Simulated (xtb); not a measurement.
C$_{2}$H$_{7}$O, doublet, geometry from GFN2-xTB of the parent state (a state made from the parent by changing its charge; the spin is typed, not shown lowest); GFN0-xTB in xtb 6.7.1.

The xtb input:
```
$ xtb mol.xyz --gfn 0 --chrg 0 --uhf 1 --json

# file mol.xyz
10

C     -0.00223143     1.21625181    -0.23715729
O      0.06253569    -0.00293426     0.54553241
C      0.01855330    -1.21299750    -0.25260614
H      0.03713273     2.06033938     0.44988519
H      0.87422661     1.24376925    -0.88384307
H     -0.90875310     1.26332016    -0.84164350
H      0.07242889    -2.06495723     0.42365030
H     -0.88709609    -1.26787824    -0.85774070
H      0.89528349    -1.21728810    -0.89949420
H     -0.68143921    -0.01335695     1.18350721
```

What does xtb print? Leave out banner, timings and long lists.


```
   ID    Z sym.   atoms
    1    6 C      1, 3
    2    8 O      2
    3    1 H      4-10

           -------------------------------------------------
          |                Calculation Setup                |
           -------------------------------------------------

           -------------------------------------------------
          |                 G F N 0 - x T B                 |
           -------------------------------------------------

          ...................................................
          :                      SETUP                      :
          :.................................................:
          :  # basis functions                  26          :
          :  # atomic orbitals                  26          :
          :  # shells                           20          :
          :  # electrons                        21          :
          :  electronic temp.          300.0000000     K    :
          :  accuracy                    1.0000000          :
          :  -> integral cutoff          0.2500000E+02      :
          :  -> integral neglect         0.1000000E-07      :
          ...................................................

         :::::::::::::::::::::::::::::::::::::::::::::::::::::
         ::                     SUMMARY                     ::
         :::::::::::::::::::::::::::::::::::::::::::::::::::::
         :: total energy             -11.224535862710 Eh    ::
         :: gradient norm              0.139129101081 Eh/a0 ::
         :: HOMO-LUMO gap              1.116971414824 eV    ::
         ::.................................................::
         :: H0 energy                -11.325993676519 Eh    ::
         :: repulsion energy           0.138235833051 Eh    ::
         :: electrostat energy        -0.017268623581 Eh    ::
         :: -> Gsolv                   0.000000000000 Eh    ::
         ::    -> Gsasa                0.000000000000 Eh    ::
         ::    -> Gshift               0.000000000000 Eh    ::
         :: dispersion energy         -0.001607485512 Eh    ::
         :: short-range corr.         -0.017901910149 Eh    ::
         :: add. restraining           0.000000000000 Eh    ::
         :: total charge               0.000000000000 e     ::
         :::::::::::::::::::::::::::::::::::::::::::::::::::::

           -------------------------------------------------
          |                Property Printout                |
           -------------------------------------------------

    * Orbital Energies and Occupations

         #    Occupation            Energy/Eh            Energy/eV
      -------------------------------------------------------------
         1        2.0000           -0.6973893             -18.9769
         2        2.0000           -0.6256466             -17.0247
         3        2.0000           -0.6202194             -16.8770
         4        2.0000           -0.5705987             -15.5268
         5        2.0000           -0.5488780             -14.9357
         6        2.0000           -0.5395571             -14.6821
         7        2.0000           -0.5207966             -14.1716
         8        2.0000           -0.5042186             -13.7205
         9        2.0000           -0.5023818             -13.6705
        10        2.0000           -0.4341232             -11.8131
        11        1.0000           -0.1983752              -5.3981 (HOMO)
        12                         -0.1573273              -4.2811 (LUMO)
        13                         -0.1307268              -3.5573
        14                         -0.1120047              -3.0478
        15                         -0.0992678              -2.7012
        16                         -0.0784560              -2.1349
        17                         -0.0681050              -1.8532
        18                         -0.0575653              -1.5664
        19                         -0.0155605              -0.4234
        20                          0.1895143               5.1569
        21                          0.2434448               6.6245
        22                          0.2444045               6.6506
       ...                                ...                  ...
        26                          0.3681695              10.0184
      -------------------------------------------------------------
                  HL-Gap            0.0410479 Eh            1.1170 eV
             Fermi-level            0.0000000 Eh            0.0000 eV

     #   Z          covCN         q      C6AA      α(0)
     1   6 C        3.630    -0.237    28.671     7.792
     2   8 O        2.493    -0.263    18.168     5.769
     3   6 C        3.630    -0.237    28.671     7.792
     4   1 H        0.925     0.092     1.858     2.131
     5   1 H        0.925     0.104     1.752     2.070
     6   1 H        0.924     0.089     1.884     2.147
     7   1 H        0.925     0.092     1.858     2.131
     8   1 H        0.924     0.089     1.884     2.147
     9   1 H        0.925     0.104     1.752     2.070
    10   1 H        0.803     0.165     1.316     1.802

 Mol. C6AA /au·bohr⁶  :        584.770172
 Mol. C8AA /au·bohr⁸  :      11823.375793
 Mol. α(0) /au        :         35.851244

Wiberg/Mayer (AO) data.
largest (>0.10) Wiberg bond orders for each atom

 ---------------------------------------------------------------------------
     #   Z sym  total        # sym  WBO       # sym  WBO       # sym  WBO
 ---------------------------------------------------------------------------
     1   6 C    3.959 --     5 H    0.988     4 H    0.986     6 H    0.984
                             2 O    0.830    10 H    0.132
     2   8 O    2.741 --    10 H    1.020     1 C    0.830     3 C    0.830
     3   6 C    3.959 --     9 H    0.988     7 H    0.986     8 H    0.984
                             2 O    0.830    10 H    0.132
     4   1 H    0.991 --     1 C    0.986
     5   1 H    1.031 --     1 C    0.988
     6   1 H    0.986 --     1 C    0.984
     7   1 H    0.991 --     3 C    0.986
     8   1 H    0.986 --     3 C    0.984
     9   1 H    1.031 --     3 C    0.988
    10   1 H    1.334 --     2 O    1.020     3 C    0.132     1 C    0.132
 ---------------------------------------------------------------------------

Topologies differ in total number of bonds
Writing topology from bond orders to xtbtopo.mol

 dipole moment from electron density (au)
     X       Y       Z
   0.0782   0.0018  -0.1848  total (Debye):    0.510

           -------------------------------------------------
          | TOTAL ENERGY              -11.224535862710 Eh   |
          | GRADIENT NORM               0.139129101081 Eh/α |
          | HOMO-LUMO GAP               1.116971414824 eV   |
           -------------------------------------------------

normal termination of xtb
```
